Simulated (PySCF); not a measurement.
# Nuclear repulsion and electron count by hand

System: dihydrogen (H₂), singlet, at the geometry of the source list. Level: WB97M-V/6-31G** (PySCF). Sums are taken with unrounded values, so a last digit can differ.

Coordinates (Å):

```
atom        x        y         z
----  -------  -------  --------
H1    0.00000  0.00000   0.36858
H2    0.00000  0.00000  -0.36858
```

Task: Work out the nuclear repulsion energy and the numbers of alpha and beta electrons.

Result: In atomic units each pair adds Z_i Z_j / r_ij, with r in bohr (1 bohr = 0.529177 Å).
| pair | r (Å) | r (bohr) | Z_i Z_j | term (Eh) |
|---|---|---|---|---|
| H1-H2 | 0.7372 | 1.3930 | 1 | 0.7179 |
The sum is 0.7179 Eh; PySCF gives 0.7179 Eh. The atomic numbers add up to 2, so at charge +0 there are 2 electrons; multiplicity 1 means 0 unpaired, so 1 alpha and 1 beta.
